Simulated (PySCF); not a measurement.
Input of a run (PBE0-D3(BJ)/def2-SVP geometry optimisation, gas phase (PySCF 2.14.0)), started from GFN2-xTB:
```
{"job": {"xc": "PBE0", "basis": "def2-SVP", "d3": "d3bj", "grid": 1, "kind": "geom"}, "charge": 0, "multiplicity": 1}
O     -1.149281    -1.079985    -0.773893
C     -0.730170    -0.165582    -0.166122
F     -1.531417     0.774305     0.356513
C      0.730946     0.165489     0.160013
O      1.150277     1.079721     0.767889
F      1.532767    -0.771958    -0.365974
```

Output (energies in Eh, forces in Eh/bohr):
```
step   0  E = -425.58716542  max force = 0.015231
step   1  E = -425.57090199  max force = 0.058316
step   2  E = -425.58124438  max force = 0.043821
step   3  E = -425.58806935  max force = 0.007634
step   4  E = -425.58831033  max force = 0.003771
step   5  E = -425.58841531  max force = 0.003270
step   6  E = -425.58844130  max force = 0.000775
step   7  E = -425.58844587  max force = 0.000252
optimisation converged
```

Q: Summarise the run.

A: The energy falls by 0.035 eV over 8 energy and gradient evaluations, the largest force component goes from 0.0152 to 2.5e-04 Eh/bohr, and the atoms move by 0.020 Å rms after alignment. Among the bonds, C2–F3 and C4–F6 change most and about equally (-0.024 Å). Bonds longer at the end by more than 0.005 Å: 0 of 5; shorter: 2. Among the angles that change most is C2–C4–O5, from 128.2° to 125.8°. The energy rose by more than 1e-6 Eh at step 1.

Q: What are the final bond lengths?

A: O1=C2 1.178 Å, C2–F3 1.317 Å, C2–C4 1.530 Å, C4=O5 1.178 Å, C4–F6 1.317 Å. Numbering counts from 1 in the input's order; the species is `FC(=O)C(F)=O` (oxalyl fluoride).

The run used 84 basis functions and 60 SCF cycles in all. On Arm Neoverse V2, one thread, no GPU, shared host, this took 17 s wall and 0.35 GiB of memory at its peak.

Stationary, but not proved a minimum. One conformer, not necessarily the lowest.

The values belong to the conformer `[O:1]=[C:2]([F:3])[C:4](=[O:5])[F:6]`: O1–C2–C4–O5 180°.
